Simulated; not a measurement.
A run for the program: R-revPBE/def2-TZVPPD on CH3NO (SMILES NC=O). Files ending in .json are basis or fitting sets from the Basis Set Exchange.

Input:
```yaml
crystal:
  periodic: [false, false, false]
  atoms:
    - {symbol: N, position_ang: [0.83519716, 0.55814903, 4.02699353]}
    - {symbol: C, position_ang: [-0.04482871, -0.46883156, 4.04830191]}
    - {symbol: O, position_ang: [-0.59905859, -0.92882407, 3.07324436]}
    - {symbol: H, position_ang: [1.05839677, 0.99916810, 3.14850677]}
    - {symbol: H, position_ang: [1.25609252, 0.89996951, 4.87238434]}
    - {symbol: H, position_ang: [-0.21577782, -0.86311652, 5.06593548]}
basis:
  gaussian:
    orbitals: def2-TZVPPD.json
hamiltonian:
  xc: {name: revPBE}
scf: {lower_state_search: off}
```

Output:

```
Functional definition: revPBE
[...]
these checks for a lower state are left out or cut short: stability, starts, cluster_reference, orbital_swaps, neighbouring_geometries, increment
integrals: 0.05 GiB planned
714 factors; their error is unknown
mean field: 0.51 GiB planned
mean field evaluation 1: about -4615.3996 eV, gradient 6.8e1 eV
mean field evaluation 2: about -4571.8067 eV, gradient 1.5e2 eV
mean field evaluation 4: about -4623.5214 eV, gradient 1.5e1 eV
mean field evaluation 8: about -4623.9190 eV, gradient 4.7e-2 eV
mean field evaluation 16: about -4623.9056 eV, gradient 2.1e-5 eV
mean field -4623.90562164 eV, -169.9253973996 hartree, gradient 5.7e-6 eV, S^2 0.000000; 0 other end points of the search recorded, 0 dependent functions left out
reference -4623.90567798 eV, -169.9253994701 hartree; 12, 12 occupied and 153, 153 virtual orbitals, 714 factors
Total energy: -4623.90567798 eV, -169.9253994701 hartree
Checks for a lower state left out: stability, starts, cluster_reference, orbital_swaps, neighbouring_geometries, increment
```

The calculation finished and met its thresholds.

Cost: very roughly 1.5 core-seconds.
